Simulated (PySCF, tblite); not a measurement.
# 1,3-propanediol (C3H8O2): isotopologues and vibrational averages

How do isotopes change the rotational constants and shieldings of 1,3-propanediol (C3H8O2) (`OCCCO`)?

Programs: PySCF 2.14.0 with density-fitted response routines of our own, and tblite 0.8.0. All values are computed, except where a source is named. Atoms count from 0 throughout.

### 1 The starting structure

13 atoms, charge 0, multiplicity 1; geometry from: force field or distance geometry start.

Bonds of the start (Å): C1–C2 1.47, C1–H6 1.10, C1–H7 1.12, C2–C3 1.50, C2–H8 1.12, C2–H9 1.14, C3–H10 1.12, C3–H11 1.11, C3–O4 1.45, O0–C1 1.46, O0–H5 1.00, O4–H12 1.03.

### 2 GFN2-xTB relaxation, lowest of a short conformer search

Job settings and geometry (Å):

```
{"job": {"xc": "GFN2-xTB", "basis": "xTB", "kind": "relax"}, "charge": 0, "multiplicity": 1}
O      1.671500    -0.027500     0.935000
C      1.160100     0.665300    -0.246100
C      0.067400    -0.092800    -0.865700
C     -1.170600    -0.209700    -0.031600
O     -0.936700    -0.960500     1.189600
H      1.001400    -0.731200     1.190000
H      0.914400     1.711900    -0.008100
H      2.059700     0.674900    -0.905800
H      0.361400    -1.105400    -1.245600
H     -0.241800     0.487300    -1.791700
H     -1.993300    -0.676000    -0.625600
H     -1.574900     0.756800     0.321600
H     -1.336100    -0.491300     2.013100
```

Run with:

```sh
$ OMP_NUM_THREADS=1 python ens_run.py task.json out
```

This one command runs the whole study; its stages follow in the order run.

Output:

```text
step      E/eV     max force
  0    -506.10048    3.005
  1    -506.39651    0.721
  2    -506.43377    0.522
  3    -506.47166    0.472
  4    -506.48762    0.418
  5    -506.49485    0.187
  6    -506.49898    0.187
  7    -506.50346    0.169
  8    -506.50684    0.185
  9    -506.50995    0.139
 10    -506.51338    0.155
 11    -506.51776    0.212
 12    -506.52227    0.220
 13    -506.52636    0.172
 14    -506.53048    0.193
 15    -506.53471    0.205
 16    -506.53928    0.189
 17    -506.54323    0.160
 18    -506.54595    0.153
 19    -506.54779    0.204
 20    -506.54966    0.231
 21    -506.55222    0.144
 22    -506.55800    0.216
 23    -506.56018    0.190
 24    -506.56401    0.141
 25    -506.56674    0.120
 26    -506.56961    0.168
 27    -506.57220    0.209
 28    -506.57437    0.184
 29    -506.57722    0.128
 30    -506.57971    0.118
 31    -506.58137    0.114
 32    -506.58282    0.104
 33    -506.58436    0.091
 34    -506.58573    0.141
 35    -506.58664    0.142
 36    -506.58743    0.069
 37    -506.58797    0.054
 38    -506.58859    0.063
 39    -506.58911    0.076
 40    -506.58950    0.057
 41    -506.58969    0.029
 42    -506.58979    0.023
 43    -506.58987    0.024
 44    -506.58993    0.019
 45    -506.58999    0.021
 46    -506.59004    0.019
 47    -506.59009    0.022
 48    -506.59015    0.018
 49    -506.59020    0.018
 50    -506.59024    0.017
 51    -506.59027    0.016
 52    -506.59031    0.016
 53    -506.59035    0.017
 54    -506.59037    0.019
 55    -506.59040    0.019
 56    -506.59043    0.015
 57    -506.59046    0.018
 58    -506.59050    0.017
 59    -506.59053    0.016
 60    -506.59055    0.016
 61    -506.59058    0.014
 62    -506.59060    0.014
 63    -506.59061    0.009
 64    -506.59062    0.008
 65    -506.59062    0.008
 66    -506.59063    0.007
 67    -506.59064    0.008
 68    -506.59065    0.009
 69    -506.59065    0.007
 70    -506.59066    0.008
 71    -506.59067    0.012
 72    -506.59068    0.015
 73    -506.59069    0.019
 74    -506.59072    0.019
 75    -506.59074    0.015
 76    -506.59076    0.009
 77    -506.59077    0.008
 78    -506.59078    0.006
 79    -506.59078    0.007
 80    -506.59079    0.006
 81    -506.59079    0.007
 82    -506.59080    0.007
 83    -506.59080    0.007
 84    -506.59081    0.005
 85    -506.59081    0.005
 86    -506.59081    0.005
 87    -506.59082    0.006
 88    -506.59082    0.004
 89    -506.59082    0.003
```

Relaxing gained 0.490 eV and moved the atoms by 0.22 Å on average (rms).

### 3 Tight optimisation and Hessian

Job settings and geometry (Å):

```
{"job": {"xc": "B3LYP", "basis": "pcSseg-1", "grid": 2, "temperatures": [300, 700], "kind": "geom"}, "charge": 0, "multiplicity": 1}
O      1.822831    -0.107741     0.781318
C      1.223399     0.620817    -0.256592
C      0.039118    -0.114946    -0.889117
C     -1.183459    -0.126229     0.026346
O     -0.873350    -0.836550     1.212320
H      1.107358    -0.480178     1.316525
H      0.886426     1.604925     0.109208
H      2.004286     0.784219    -1.004704
H      0.337136    -1.143897    -1.095833
H     -0.234937     0.369336    -1.826723
H     -2.025049    -0.605604    -0.492669
H     -1.470792     0.906957     0.270942
H     -1.650520    -0.869163     1.778066
```

Output:

```text
step   0  E = -7334.7442865 eV  max force = 0.58399
step   1  E = -7334.7712392 eV  max force = 0.22364
step   2  E = -7334.7724865 eV  max force = 0.14838
step   3  E = -7334.7736603 eV  max force = 0.05979
step   4  E = -7334.7738272 eV  max force = 0.02491
step   5  E = -7334.7738956 eV  max force = 0.02238
step   6  E = -7334.7739098 eV  max force = 0.00579
step   7  E = -7334.7739138 eV  max force = 0.00336
step   8  E = -7334.7739141 eV  max force = 0.00148
step   9  E = -7334.7739142 eV  max force = 0.00021
step  10  E = -7334.7739142 eV  max force = 0.00021
harmonic wavenumbers (cm-1): 112.5 210.8 287.9 337.8 391.4 512.1 562.6 818.6 909.0 918.1 960.6 1078.7 1095.6 1135.4 1197.4 1228.3 1280.3 1304.2 1373.8 1393.5 1442.5 1456.5 1465.1 1506.4 1517.9 2932.4 2973.5 3008.8 3021.9 3060.1 3065.2 3697.0 3785.9
```

Run time: 11 min. Hardware: 1 thread of AMD EPYC 7R43, shared host; peak memory 0.63 GiB.

### 4 Displacements along the modes, parent

Job settings and geometry (Å):

```
{"job": {"xc": "B3LYP", "basis": "pcSseg-1", "grid": 2, "temperatures": [300, 700], "kind": "vib", "mass_numbers": [16, 12, 12, 12, 16, 1, 1, 1, 1, 1, 1, 1, 1]}, "charge": 0, "multiplicity": 1}
O      1.821690    -0.148185     0.798991
C      1.229765     0.606011    -0.244314
C      0.031759    -0.095637    -0.889561
C     -1.198914    -0.148656     0.003667
O     -0.853043    -0.839416     1.213478
H      1.090857    -0.468151     1.354713
H      0.919085     1.606018     0.111511
H      2.013021     0.764796    -0.994013
H      0.326761    -1.115920    -1.166086
H     -0.245070     0.425645    -1.816515
H     -2.021459    -0.668973    -0.509058
H     -1.536820     0.874082     0.235104
H     -1.595185    -0.789670     1.831171
```

Output:

```text
mode    cm-1    km/mol   phi_rrr   E(+)/cm-1  E(-)/cm-1
  1    112.47     0.77     -15.1      22.68      24.72
  2    210.80     2.72     110.2      42.28      34.52
  3    287.90    77.32      27.6     117.97     116.16
  4    337.79    20.82     -48.7      60.56      64.13
  5    391.44     5.02     -11.9      70.15      71.27
  6    512.11     2.42      -2.2      93.07      92.95
  7    562.64   144.58      22.3     123.57     121.73
  8    818.56     7.47      99.7     151.01     143.92
  9    908.99    20.13      10.9     164.36     163.37
 10    918.13     2.86      -9.7     165.28     166.21
 11    960.61     1.85      42.6     174.61     171.48
 12   1078.74    53.34      91.6     197.69     191.03
 13   1095.59    83.77    -222.2     189.59     205.51
 14   1135.40    25.15     -15.6     203.97     205.06
 15   1197.36    60.51     -23.4     215.28     216.97
 16   1228.32    16.94      26.2     222.35     220.40
 17   1280.35     2.64       7.8     230.85     230.46
 18   1304.25    24.67      23.3     235.81     234.10
 19   1373.84     0.64       8.7     247.76     247.23
 20   1393.55     1.17      -2.9     250.86     251.32
 21   1442.53     3.07      12.4     260.23     259.46
 22   1456.45    17.80      39.3     263.68     260.87
 23   1465.09    79.16     105.9     267.87     260.18
 24   1506.36     2.85      32.7     272.46     270.01
 25   1517.92     1.69     -81.0     270.41     276.28
 26   2932.40    77.15   -1923.0     464.60     602.49
 27   2973.54    58.90    1433.1     590.05     487.00
 28   3008.78    23.29    -282.6     533.48     553.67
 29   3021.90    48.99    1023.2     582.65     509.11
 30   3060.07    47.75   -1778.2     491.93     619.65
 31   3065.23    34.29    -745.1     528.00     581.45
 32   3697.05   149.77    2621.4     768.07     580.21
 33   3785.91    41.66    2612.3     783.64     596.35
```

Run time: 13 min. Hardware: 1 thread of AMD EPYC 7R43, shared host; peak memory 0.63 GiB.

### 5 Displacements along the modes, 2H at atom 5

The job, as its differences from that of step 4:

```diff
@@ -1,2 +1,2 @@
-{"job": {"xc": "B3LYP", "basis": "pcSseg-1", "grid": 2, "temperatures": [300, 700], "kind": "vib", "mass_numbers": [16, 12, 12, 12, 16, 1, 1, 1, 1, 1, 1, 1, 1]}, "charge": 0, "multiplicity": 1}
+{"job": {"xc": "B3LYP", "basis": "pcSseg-1", "grid": 2, "temperatures": [300, 700], "kind": "vib", "mass_numbers": [16, 12, 12, 12, 16, 2, 1, 1, 1, 1, 1, 1, 1]}, "charge": 0, "multiplicity": 1}
 O      1.821690    -0.148185     0.798991
```

Output:

```text
mode    cm-1    km/mol   phi_rrr   E(+)/cm-1  E(-)/cm-1
  1    111.62     0.76      14.2      24.51      22.52
  2    205.96     2.61    -107.7      33.73      41.32
  3    281.72    56.64     -11.5     105.66     106.26
  4    336.82    26.09      47.6      64.28      60.81
  5    385.01    12.26      13.3      70.42      69.24
  6    416.99   101.49     -51.0      82.00      85.93
  7    510.99     6.50       3.3      92.72      92.86
  8    815.73     9.37    -101.6     143.34     150.58
  9    866.38     6.93     -35.6     155.07     157.57
 10    914.64     2.99      20.0     166.06     164.31
 11    958.49     5.88     -29.0     171.57     173.72
 12   1024.35   137.54      13.8     185.16     184.19
 13   1085.75    10.19      -0.8     195.50     195.63
 14   1103.12    33.50     149.0     204.06     193.36
 15   1160.41     5.58      -9.4     208.63     209.35
 16   1197.39    55.68      21.2     216.89     215.35
 17   1255.17    13.43       6.1     226.35     226.05
 18   1303.92    22.73     -26.0     233.90     235.84
 19   1322.37     6.92      38.1     239.66     236.75
 20   1378.25     0.83     -11.3     248.06     248.67
 21   1413.58    23.34      34.6     255.93     253.57
 22   1442.81     1.87     -16.1     259.41     260.44
 23   1458.52    12.48     -63.7     260.36     264.95
 24   1505.84     1.11     -28.2     270.07     272.21
 25   1517.75     1.71      80.4     276.22     270.41
 26   2690.43    87.49    1625.7     547.19     430.56
 27   2932.79    75.26   -1922.3     464.69     602.53
 28   2973.56    58.29    1433.7     590.08     486.99
 29   3008.78    23.34    -282.7     533.48     553.68
 30   3021.91    49.00    1025.0     582.73     509.05
 31   3060.54    41.79   -1769.0     492.30     619.37
 32   3065.23    34.14    -748.2     527.87     581.54
 33   3785.75    47.58    2619.8     783.91     596.08
```

Wall time 13 min (1 thread of AMD EPYC 7R43, shared host); peak memory 0.62 GiB.

### 6 Vibrational averages by isotopologue

Job settings and geometry (Å):

```
{"job": {"xc": "B3LYP", "basis": "pcSseg-1", "grid": 2, "temperatures": [300, 700], "kind": "iso"}, "charge": 0, "multiplicity": 1}
O      1.821690    -0.148185     0.798991
C      1.229765     0.606011    -0.244314
C      0.031759    -0.095637    -0.889561
C     -1.198914    -0.148656     0.003667
O     -0.853043    -0.839416     1.213478
H      1.090857    -0.468151     1.354713
H      0.919085     1.606018     0.111511
H      2.013021     0.764796    -0.994013
H      0.326761    -1.115920    -1.166086
H     -0.245070     0.425645    -1.816515
H     -2.021459    -0.668973    -0.509058
H     -1.536820     0.874082     0.235104
H     -1.595185    -0.789670     1.831171
```

Output:

```text
parent
  Be/MHz 7657.474 3942.247 2869.95
  B0/MHz 7600.948 3878.577 2830.232
  ZPE/cm-1 25021.0
  <sigma>(0 K)/ppm 261.173 104.119 136.570 101.300 278.393 28.276 26.852 26.982 28.680 29.624 26.578 26.840 30.177
2H at atom 5
  Be/MHz 7462.604 3929.238 2835.446
  B0/MHz 7404.134 3871.294 2798.979
  ZPE/cm-1 24256.3
  <sigma>(0 K)/ppm 263.341 104.294 136.646 101.310 278.812 28.366 26.863 26.997 28.684 29.624 26.577 26.842 30.178
```

Rotational constants (MHz) at equilibrium and in the ground state:

```tsv
isotopologue	Be	B0	zero-point change (cm⁻¹)
parent	7657.5, 3942.2, 2869.9	7600.9, 3878.6, 2830.2	0.0
2H at atom 5	7462.6, 3929.2, 2835.4	7404.1, 3871.3, 2799.0	-764.8
```

Shieldings of the first species (ppm): at equilibrium, the vibrational parts at 0 K, and the averages:

```tsv
atom	equilibrium	anharmonic	harmonic	0 K	300 K	700 K
O0	279.01	0.48	-18.31	261.17	261.69	260.93
C1	109.74	-1.36	-4.27	104.12	104.31	104.21
C2	143.02	-1.61	-4.84	136.57	136.23	134.86
C3	107.02	-0.97	-4.75	101.30	101.66	101.90
O4	296.15	5.76	-23.51	278.39	278.59	278.30
H5	28.74	0.31	-0.78	28.28	28.42	28.76
H6	27.55	-0.16	-0.53	26.85	26.85	26.78
H7	27.71	-0.15	-0.58	26.98	26.97	26.89
H8	29.45	-0.19	-0.58	28.68	28.67	28.57
H9	30.38	-0.19	-0.57	29.62	29.58	29.44
H10	27.27	-0.10	-0.59	26.58	26.59	26.56
H11	27.56	-0.13	-0.59	26.84	26.84	26.77
H12	30.87	0.59	-1.29	30.18	30.13	29.96
```

Isotope effects on the shieldings at 0 K (ppb; positive means more shielded):

```tsv
atom	2H at atom 5
O0	2167
C1	175
C2	76
C3	10
O4	418
H5	91
H6	11
H7	15
H8	4
H9	0
H10	0
H11	3
H12	2
```

### 7 Results

| quantity | value |
| --- | --- |
| point group | C1 |
| B0 of the first species | 7600.9, 3878.6, 2830.2 MHz |
| zero-point energy | 25021 cm⁻¹ |
| zero-point change of σ(O0) | -17.83 ppm |

**Reading.** Zero-point motion changes the shielding of O0, O4 most, by -17.83 ppm. The largest secondary isotope effect is 2167 ppb on O0, 1 bond from the change (2H at atom 5). The lowest mode is soft, where perturbation theory is least sure. Internal rotors are held in one well.
